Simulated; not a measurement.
Molecule: C₂H₄N, charge -1, multiplicity 1. It need not be the lowest isomer of its formula. Whether it binds its extra electron was not tested at this geometry. 
Geometry from a B3LYP-D3(BJ)/def2-TZVP optimisation:
SMILES: [CH-]1CN1
```xyz
7

C     -0.1586    -0.4484     0.8442
N     -0.0511     0.8764     0.0202
C     -0.0630    -0.4354    -0.6572
H      0.9216     1.1993    -0.0168
H     -0.9512    -0.6377    -1.2652
H      0.8622    -0.6880     1.2164
H      0.8551    -0.7056    -1.1973
```
Charge -1, spin multiplicity 1.

Basis-set convergence of Hartree-Fock and CCSD(T) correlation energies (hartree) with the program. Valence correlation only, unless marked. Spin-orbit coupling is left out. Non-relativistic. This anion needs diffuse functions, which these sets lack.

| basis | functions | E(HF) | E(corr, CCSD(T)) | rough core time |
|---|---|---|---|---|
| cc-pVDZ | - | -132.35318 | -0.50190 | under 20 s |
| cc-pVTZ | 146 | ? | ? | 30 s |

Q: What belongs in the gaps?

A: 
- cc-pVTZ, E(HF): -132.39746
- cc-pVTZ, E(corr, CCSD(T)): -0.61095
